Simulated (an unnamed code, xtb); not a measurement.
Isomers of C5H8O in order of energy

3 gas-phase structures of C5H8O, from a drawn sample of its isomers (lower ones may exist). Each was relaxed with GFN2-xTB; where two conformers were screened, the lower at r2SCAN-D4/def2-SVP is listed:

A. `O=CCC1CC1`, a singlet
B. `CC(C)C=C=O`, a singlet
C. `O=C1CCCC1`, a singlet

Problem. Estimate their order in r2SCAN-D4/def2-SVP energy at these geometries, lowest first.

Solution. Calculated order at r2SCAN-D4/def2-SVP: C (0.0), B (21.0), A (30.4) kcal/mol.

Energies above the lowest of each column, in kcal/mol; the last columns are at PBE0-D3(BJ)/def2-SVP geometries:

```tsv
structure	GFN2-xTB	HF/STO-3G	r2SCAN-D4/def2-SVP	PBE0-D3(BJ)/def2-SVP	CCSD(T)/def2-SVP + ΔMP2/def2-TZVPP
C	0.0	0.0	0.0	0.0	0.0
B	24.8	48.8	21.0	23.8	20.1
A	33.5	48.8	30.4	30.5	29.4
```

Every level run on C puts it lowest or level with the lowest. Flexible structures stand in one conformer each, not always the lowest. ΔMP2 is the change of the MP2 energy from the smaller to the larger basis.

Programs: unnamed code, xtb 6.7.1.

Wall times with 14 atoms in the input: unnamed code (15 runs), 0.26 to 31 s each. They ran on 2 threads of Intel Xeon at 2.7 GHz. The times give a sense of scale. The hosts were shared with other jobs. The unnamed code was a development build.
